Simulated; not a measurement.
**BH3: interaction energy of a dimer with the counterpoise correction from a Python script**

How strongly do two molecules of BH3 bind, and how much of that is basis error? A script is to give the interaction energy of a dimer with the counterpoise correction; the system is BH3. SMILES: B.

Program: the Python package of the program. Level of theory: PBE/def2-SVPD. These are calculated values, not measurements.

## (1) The structure

Bond lengths: B1–H2 1.149 Å, B1–H3 1.156 Å, B1–H4 1.210 Å. Angles: H2–B1–H3 127.0°, H2–B1–H4 114.7°, H3–B1–H4 118.2°.

No structure file is read: the coordinates are typed or built in the script.

## (2) The code

run_dimer.py reads:

```python
"""Binding of a BH3 dimer at a trial geometry."""

import logging
import sys

import dft

logging.basicConfig(stream=sys.stdout, format="[%(levelname)s] %(message)s")
logger = logging.getLogger("run")
logger.setLevel(logging.INFO)

FIRST = [
    ("B", (0.0253, -0.0356, 0.0159)),
    ("H", (0.9341, 0.4238, 0.5486)),
    ("H", (-0.3076, -1.1421, 0.0371)),
    ("H", (-0.6519, 0.754, -0.6015)),
]
SECOND = [
    ("B", (-2.621, 2.4272, -0.7791)),
    ("H", (-3.2382, 2.4219, -1.7485)),
    ("H", (-3.0231, 2.5076, 0.3014)),
    ("H", (-1.428, 2.3053, -0.9381)),
]

def energy(atoms, ghosts=()):
    molecule = dft.Crystal.molecule()
    for symbol, xyz in atoms:
        molecule = molecule.atom(symbol, xyz)
    calc = (
        molecule.calculation()
        .basis(gaussian="def2-SVPD")
        .functional("PBE")
    )
    deck = calc.input()
    if ghosts:
        deck = deck.set(dft.key.basis.gaussian.ghost_atoms, [{"symbol": s, "position_ang": list(xyz)} for s, xyz in ghosts])
    return dft.Session.from_dict(deck).plan().execute().report["free_energy_ev"]


def main() -> None:
    # ghost atoms carry the functions of the partner
    both = energy(FIRST + SECOND)
    alone = energy(FIRST) + energy(SECOND)
    ghosted = energy(FIRST, SECOND) + energy(SECOND, FIRST)
    logger.info(f"dimer {both:.6f} eV")
    logger.info(f"interaction, uncorrected   {96.485332 * (both - alone):8.3f} kJ/mol")
    logger.info(f"interaction, counterpoise  {96.485332 * (both - ghosted):8.3f} kJ/mol")
    logger.info(f"basis-set superposition    {96.485332 * (alone - ghosted):8.3f} kJ/mol")


if __name__ == "__main__":
    main()
```

## (3) What the engine is handed

The engine receives this input (first run):

```yaml
crystal:
  periodic: [false, false, false]
  atoms:
    - { symbol: B, position_ang: [0.0253, -0.0356, 0.0159] }
    - { symbol: H, position_ang: [0.9341, 0.4238, 0.5486] }
    - { symbol: H, position_ang: [-0.3076, -1.1421, 0.0371] }
    - { symbol: H, position_ang: [-0.6519, 0.754, -0.6015] }
    - { symbol: B, position_ang: [-2.621, 2.4272, -0.7791] }
    - { symbol: H, position_ang: [-3.2382, 2.4219, -1.7485] }
    - { symbol: H, position_ang: [-3.0231, 2.5076, 0.3014] }
    - { symbol: H, position_ang: [-1.428, 2.3053, -0.9381] }
basis:
  gaussian:
    orbitals: def2-SVPD
hamiltonian:
  xc: pbe
```

## (4) Running it

The run is started by

```
python run_dimer.py
```

What it wrote:

```text
[INFO] dimer -1443.094566 eV
[INFO] interaction, uncorrected     10.124 kJ/mol
[INFO] interaction, counterpoise    11.933 kJ/mol
[INFO] basis-set superposition       1.809 kJ/mol
```

It took 3.5 s on 1 thread of Intel Xeon 6975P-C (Granite Rapids), shared host; peak memory 0.16 GiB.

## (5) What changed from run to run

The engine's inputs for some of the other runs:

Run 2, against run 1:

```diff
@@ -8,4 +7,0 @@
-    - { symbol: B, position_ang: [-2.621, 2.4272, -0.7791] }
-    - { symbol: H, position_ang: [-3.2382, 2.4219, -1.7485] }
-    - { symbol: H, position_ang: [-3.0231, 2.5076, 0.3014] }
-    - { symbol: H, position_ang: [-1.428, 2.3053, -0.9381] }
```

Run 3, against run 1:

```diff
@@ -4,4 +3,0 @@
-    - { symbol: B, position_ang: [0.0253, -0.0356, 0.0159] }
-    - { symbol: H, position_ang: [0.9341, 0.4238, 0.5486] }
-    - { symbol: H, position_ang: [-0.3076, -1.1421, 0.0371] }
-    - { symbol: H, position_ang: [-0.6519, 0.754, -0.6015] }
```

Run 5, against run 1:

```diff
@@ -4,4 +3,0 @@
-    - { symbol: B, position_ang: [0.0253, -0.0356, 0.0159] }
-    - { symbol: H, position_ang: [0.9341, 0.4238, 0.5486] }
-    - { symbol: H, position_ang: [-0.3076, -1.1421, 0.0371] }
-    - { symbol: H, position_ang: [-0.6519, 0.754, -0.6015] }
@@ -14,0 +11,5 @@
+    ghost_atoms:
+      - { symbol: B, position_ang: [0.0253, -0.0356, 0.0159] }
+      - { symbol: H, position_ang: [0.9341, 0.4238, 0.5486] }
+      - { symbol: H, position_ang: [-0.3076, -1.1421, 0.0371] }
+      - { symbol: H, position_ang: [-0.6519, 0.754, -0.6015] }
```

Lines on the test bed's own set-up are left out of the output.

## (6) Run by run

The 5 runs, in the order started:

```csv
run,system,ghost atoms,energy (eV),SCF cycles,CPU time (s)
1,B2H6,not set,-1443.0946,14,1.1
2,BH3,not set,-721.5998,11,0.28
3,BH3,not set,-721.5997,11,0.25
4,BH3,a list of 4,-721.6109,11,0.66
5,BH3,a list of 4,-721.6073,12,0.72
```

Totals carry meaning only in balanced differences at one level of theory.

## (7) Outcome

| quantity | value |
| --- | --- |
| interaction energy, uncorrected | 10.124 kJ/mol |
| interaction energy, counterpoise | 11.933 kJ/mol |
| runs compared | 5 |

The pair is unbound at this geometry and level. Uncorrected it is 10.124 kJ/mol, with the counterpoise correction 11.933 kJ/mol; the difference, 1.81 kJ/mol, is the superposition error. The pose is repulsive. The dimer is a generated trial pose of unrelaxed monomers, not a minimum, so the figure is no binding energy, and the basis set is small. This level lacks the dispersion part of the attraction (electrostatics and induction are there), which can decide the sign where the interaction is weak.
